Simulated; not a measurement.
System: ZnGeN2 (Pna2₁, No. 33). Method: PBE-D4 (plane waves, PAW).

Numerical settings: plane-wave cutoff 500 eV, 8×6×8 k mesh (along the axes of the cell as run), gaussian smearing 0.02 eV, scalar-relativistic PAW data made under PBE.

Computed at the level's own relaxed cell.

Q: Give the computed equilibrium volume per atom and band gap.

A: 
equilibrium volume per atom: 11.43 Å³/atom
band gap: 1.81 eV (on the SCF k mesh)

Spin–orbit coupling is not included.

Static lattice: no zero-point or thermal effects.

It cost around 16 core-minutes (rough) of CPU time.
